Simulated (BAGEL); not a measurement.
# ROHF/6-31G(d) (density fitting with qzvpp-jkfit, spherical functions) run of C3H7O (SMILES C[CH]CO)

What is the energy change on altering one bond length of C3H7O at ROHF/6-31G* (density fitting with qzvpp-jkfit, spherical functions)? 

The calculation is run with BAGEL 1.2.2.

1 further run of the same task is left out (set aside as unsound or not needed). Runs told in other sessions of the task aren't counted.

## Step 1: The molecule

C3H7O has 11 atoms, charge 0, and is taken as a doublet. SMILES: `C[CH]CO`. Geometry: relaxed at GFN2-xTB. This is one conformer, not always the lowest.

Bond lengths: C1–C2 1.475 Å, C2–C3 1.482 Å, C3–O4 1.411 Å, C1–H5 1.092 Å, C1–H6 1.086 Å, C1–H7 1.098 Å, C2–H8 1.077 Å, C3–H9 1.113 Å, C3–H10 1.105 Å, O4–H11 0.962 Å. Some angles: C1–C2–C3 122.5°, C2–C3–O4 111.3°, C1–C2–H8 120.0°, C3–C2–H8 116.9°, C2–C1–H5 110.9°, C2–C1–H6 109.9°, C2–C1–H7 111.5°, C2–C3–H9 110.0°, C2–C3–H10 109.4°, O4–C3–H9 109.3°.

## Step 2: The energy at ROHF/6-31G(d) (density fitting with qzvpp-jkfit, spherical functions)

The input, calc.json:

```json
{ "bagel" : [

{
  "title" : "molecule",
  "basis" : "6-31gs.json",
  "df_basis" : "qzvpp-jkfit",
  "angstrom" : true,
  "geometry" : [
    { "atom" : "C", "xyz" : [      -0.919630,       1.151100,      -0.159770 ] },
    { "atom" : "C", "xyz" : [       0.368120,       0.506360,      -0.477200 ] },
    { "atom" : "C", "xyz" : [       0.774440,      -0.792520,       0.108170 ] },
    { "atom" : "O", "xyz" : [      -0.345220,      -1.528270,       0.552060 ] },
    { "atom" : "H", "xyz" : [      -1.353300,       1.614540,      -1.048200 ] },
    { "atom" : "H", "xyz" : [      -1.611890,       0.416690,       0.242360 ] },
    { "atom" : "H", "xyz" : [      -0.796570,       1.949900,       0.583410 ] },
    { "atom" : "H", "xyz" : [       1.113940,       1.042210,      -1.039450 ] },
    { "atom" : "H", "xyz" : [       1.467370,      -0.624810,       0.962410 ] },
    { "atom" : "H", "xyz" : [       1.345590,      -1.370080,      -0.641060 ] },
    { "atom" : "H", "xyz" : [      -0.042830,      -2.365120,       0.917270 ] }
  ]
},

{
  "title" : "rohf",
  "nopen" : 1
},

{
  "title" : "print",
  "file" : "orbitals.molden",
  "orbitals" : true
}

]}
```

The basis set 6-31G* is read from a file made from the Basis Set Exchange's data (not shown).

Run with:

```console
$ BAGEL_NUM_THREADS=1 BAGEL calc.json > calc.out
```

The log of the run:

```text
* using 1 threads per process

  ===============================================================
  ===============================================================

  *** Geometry ***

  { "atom" : "C", "xyz" : [     -1.737849,      2.175264,     -0.301922 ] },
  { "atom" : "C", "xyz" : [      0.695646,      0.956882,     -0.901777 ] },
  { "atom" : "C", "xyz" : [      1.463480,     -1.497646,      0.204412 ] },
  { "atom" : "O", "xyz" : [     -0.652371,     -2.888012,      1.043242 ] },
  { "atom" : "H", "xyz" : [     -2.557366,      3.051038,     -1.980811 ] },
  { "atom" : "H", "xyz" : [     -3.046031,      0.787430,      0.457994 ] },
  { "atom" : "H", "xyz" : [     -1.505299,      3.684777,      1.102485 ] },
  { "atom" : "H", "xyz" : [      2.105042,      1.969491,     -1.964276 ] },
  { "atom" : "H", "xyz" : [      2.772927,     -1.180720,      1.818691 ] },
  { "atom" : "H", "xyz" : [      2.542797,     -2.589076,     -1.211428 ] },
  { "atom" : "H", "xyz" : [     -0.080937,     -4.469429,      1.733389 ] },

  Number of auxiliary basis functions:      428

  Since a DF basis is specified, we compute 2- and 3-index integrals:
    o Being stored without compression. Storage requirement is 0.017 GB

  Number of basis functions:       70
  Number of electrons      :       33

    * METHOD: MOLECULE                             0.18

  *** Open-shell HF ***

  === Nuclear Repulsion ===
   124.9087679665

      * DIIS with orbital gradients will be used.

  === ROHF iteration (6-31gs.json) ===
      0       -192.28669083          0.04288098           0.08
      1       -192.42431967          0.02214696           0.08
      2       -192.45602578          0.01328632           0.08
      3       -192.47122042          0.00139285           0.08
      4       -192.47163286          0.00044870           0.08
      5       -192.47173160          0.00011777           0.08
      6       -192.47174461          0.00002404           0.08
      7       -192.47175417          0.00001145           0.08
      8       -192.47175521          0.00000397           0.09
      9       -192.47175549          0.00000149           0.08
     10       -192.47175558          0.00000060           0.09
     11       -192.47175558          0.00000026           0.09
     12       -192.47175559          0.00000008           0.08
     13       -192.47175559          0.00000003           0.08
     14       -192.47175559          0.00000001           0.08
     15       -192.47175559          0.00000001           0.08
    * SCF iteration converged.

    * S^2 (ROHF) is 0.7500

    * Permanent dipole moment:
           (   -0.616945,     0.246913,    -0.093949) a.u.

    * METHOD: ROHF                                 1.47

    * METHOD: PRINT                                0.01

  ===============================================================
```

It took 1.8 s on 1 thread of Arm Neoverse V2, shared host.

## Step 3: The distorted shape at the same level

The input, input.json:

```json
{ "bagel": [

{
  "title": "molecule",
  "basis": "6-31gs.json",
  "df_basis": "qzvpp-jkfit",
  "angstrom": "true",
  "geometry": [
    { "atom": "C", "xyz": [      -0.964984,       1.276614,      -0.214545 ] },
    { "atom": "C", "xyz": [       0.322766,       0.631874,      -0.531975 ] },
    { "atom": "C", "xyz": [       0.729086,      -0.667006,       0.053395 ] },
    { "atom": "O", "xyz": [      -0.390574,      -1.402756,       0.497285 ] },
    { "atom": "H", "xyz": [      -1.398654,       1.740054,      -1.102975 ] },
    { "atom": "H", "xyz": [      -1.657244,       0.542204,       0.187585 ] },
    { "atom": "H", "xyz": [      -0.841924,       2.075414,       0.528635 ] },
    { "atom": "H", "xyz": [       1.068586,       1.167724,      -1.094225 ] },
    { "atom": "H", "xyz": [       1.422016,      -0.499296,       0.907635 ] },
    { "atom": "H", "xyz": [       1.300236,      -1.244566,      -0.695835 ] },
    { "atom": "H", "xyz": [      -0.042830,      -2.365120,       0.917270 ] }
  ]
},

{ "title": "rohf", "nopen": 1 },

{ "title": "print", "file": "orbitals.molden", "orbitals": "true" }

]}
```

The basis set 6-31G* is read from a file made from the Basis Set Exchange's data (not shown).

Run with:

```console
$ BAGEL_NUM_THREADS=1 BAGEL input.json > input.out
```

The log of the run:

```text
* using 1 threads per process

  ===============================================================
  ===============================================================

  *** Geometry ***

  { "atom" : "C", "xyz" : [     -1.823555,      2.412451,     -0.405431 ] },
  { "atom" : "C", "xyz" : [      0.609939,      1.194069,     -1.005287 ] },
  { "atom" : "C", "xyz" : [      1.377773,     -1.260459,      0.100902 ] },
  { "atom" : "O", "xyz" : [     -0.738078,     -2.650825,      0.939732 ] },
  { "atom" : "H", "xyz" : [     -2.643073,      3.288226,     -2.084321 ] },
  { "atom" : "H", "xyz" : [     -3.131737,      1.024617,      0.354484 ] },
  { "atom" : "H", "xyz" : [     -1.591006,      3.921964,      0.998975 ] },
  { "atom" : "H", "xyz" : [      2.019335,      2.206679,     -2.067786 ] },
  { "atom" : "H", "xyz" : [      2.687221,     -0.943533,      1.715182 ] },
  { "atom" : "H", "xyz" : [      2.457090,     -2.351889,     -1.314938 ] },
  { "atom" : "H", "xyz" : [     -0.080937,     -4.469429,      1.733389 ] },

  Number of auxiliary basis functions:      428

  Since a DF basis is specified, we compute 2- and 3-index integrals:
    o Being stored without compression. Storage requirement is 0.017 GB

  Number of basis functions:       70
  Number of electrons      :       33

    * METHOD: MOLECULE                             0.18

  *** Open-shell HF ***

  === Nuclear Repulsion ===
   124.1501667672

      * DIIS with orbital gradients will be used.

  === ROHF iteration (6-31gs.json) ===
      0       -192.25965924          0.04368347           0.08
      1       -192.39689645          0.02400367           0.08
      2       -192.43136208          0.01554956           0.08
      3       -192.45188690          0.00147661           0.09
      4       -192.45234090          0.00050791           0.09
      5       -192.45244828          0.00012220           0.08
      6       -192.45246363          0.00002539           0.08
      7       -192.45247338          0.00001197           0.08
      8       -192.45247449          0.00000524           0.08
      9       -192.45247474          0.00000170           0.09
     10       -192.45247486          0.00000066           0.09
     11       -192.45247487          0.00000030           0.09
     12       -192.45247487          0.00000009           0.09
     13       -192.45247487          0.00000004           0.08
     14       -192.45247487          0.00000002           0.08
     15       -192.45247488          0.00000001           0.08
    * SCF iteration converged.

    * S^2 (ROHF) is 0.7500

    * Permanent dipole moment:
           (   -0.628319,     0.280360,    -0.108431) a.u.

    * METHOD: ROHF                                 1.47

    * METHOD: PRINT                                0.01

  ===============================================================
```

Run time: 1.8 s. Hardware: 1 thread of Arm Neoverse V2, shared host.

## Step 4: Summary of results

At ROHF/6-31G* (density fitting with qzvpp-jkfit, spherical functions):

| quantity | value |
| --- | --- |
| first shape: total energy | -192.47176 Eh |
| first shape: dipole moment | 1.71 D |
| first shape: ⟨S²⟩ | 0.750 |
| distorted shape: total energy | -192.45247 Eh |
| distorted shape: dipole moment | 1.77 D |
| distorted shape: ⟨S²⟩ | 0.750 |
| energy change with the O4–H11 bond stretched from 0.962 to 1.106 Å | 0.525 eV |

With the O4–H11 bond stretched from 0.962 to 1.106 Å the energy rises by 0.52 eV (12.1 kcal/mol). The first shape isn't relaxed at this level, so the change isn't measured from a minimum.
